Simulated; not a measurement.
Total energies of C₄H₆F₂ (`C/C=C(\F)CF`).

```xyz
12

C     1.160    1.397    0.741
C     0.281    0.608   -0.165
C    -0.268   -0.555    0.128
F    -0.074   -1.157    1.319
C    -1.153   -1.398   -0.725
F    -1.367   -0.808   -1.945
H     1.302    0.899    1.699
H     2.142    1.556    0.287
H     0.734    2.387    0.929
H     0.057    0.996   -1.152
H    -0.695   -2.381   -0.885
H    -2.120   -1.545   -0.230
```

The species carries charge 0 and has multiplicity 1. Geometry: relaxed with PBE0-D4/def2-TZVP. It is one conformer, not always the lowest. Basis def2-TZVPP, the Gaussian-basis code of the program.

RPA on PBE orbitals: Hartree–Fock energy of these orbitals -353.89631 Eh, correlation -1.82724 Eh (frozen core).

```json
{"functional": "LDA (SPW92)", "energy without D4 (Eh)": "-353.11574", "D4 term (kJ/mol)": "–"}
{"functional": "PBE", "energy without D4 (Eh)": "-355.44220", "D4 term (kJ/mol)": "-19.5"}
{"functional": "revPBE", "energy without D4 (Eh)": "-355.72672", "D4 term (kJ/mol)": "-69.2"}
{"functional": "BLYP", "energy without D4 (Eh)": "-355.75078", "D4 term (kJ/mol)": "-43.9"}
{"functional": "r2SCAN", "energy without D4 (Eh)": "-355.66395", "D4 term (kJ/mol)": "-5.0"}
{"functional": "B97M-V", "energy without D4 (Eh)": "-355.77499", "D4 term (kJ/mol)": "–"}
{"functional": "PBE0", "energy without D4 (Eh)": "-355.46110", "D4 term (kJ/mol)": "-16.3"}
{"functional": "B3LYP", "energy without D4 (Eh)": "-355.85038", "D4 term (kJ/mol)": "-31.0"}
{"functional": "r2SCANh", "energy without D4 (Eh)": "-355.64636", "D4 term (kJ/mol)": "-5.2"}
{"functional": "r2SCAN0", "energy without D4 (Eh)": "-355.62141", "D4 term (kJ/mol)": "-5.7"}
{"functional": "HSE06 (plane-wave form)", "energy without D4 (Eh)": "-355.44387", "D4 term (kJ/mol)": "-15.0"}
{"functional": "BHLYP", "energy without D4 (Eh)": "-355.67101", "D4 term (kJ/mol)": "-21.0"}
{"functional": "CAM-B3LYP", "energy without D4 (Eh)": "-355.71134", "D4 term (kJ/mol)": "-16.2"}
{"functional": "LC-ωPBE", "energy without D4 (Eh)": "-355.63176", "D4 term (kJ/mol)": "–"}
{"functional": "ωB97X-V", "energy without D4 (Eh)": "-355.73068", "D4 term (kJ/mol)": "–"}
{"functional": "ωB97M-V", "energy without D4 (Eh)": "-355.71701", "D4 term (kJ/mol)": "–"}
{"functional": "B2PLYP", "energy without D4 (Eh)": "-355.59128", "D4 term (kJ/mol)": "–"}
{"functional": "PBE-QIDH", "energy without D4 (Eh)": "-355.41148", "D4 term (kJ/mol)": "–"}
```

B3LYP takes the VWN-RPA correlation (the form of Gaussian; ORCA's B3LYP/G). HSE06 is the plane-wave form, built on full-range PBE exchange. The double hybrids freeze the cores in their second-order part.

LC-ωPBE has ω = 0.4 bohr⁻¹.

Wall times of runs on this molecule (12 atoms): PBE0-D4/def2-TZVPP single point, 4.9 s; wB97X-V/def2-TZVPP single point, 13 s; B97M-V/def2-TZVPP single point, 16 s; wB97M-V/def2-TZVPP single point, 20 s; PBE0-D4/def2-TZVP relaxation, 33 s; PBE0-D4/def2-TZVP vibrational analysis, 4.8 min. They ran on 4 threads (processor not recorded). The program was a development build.
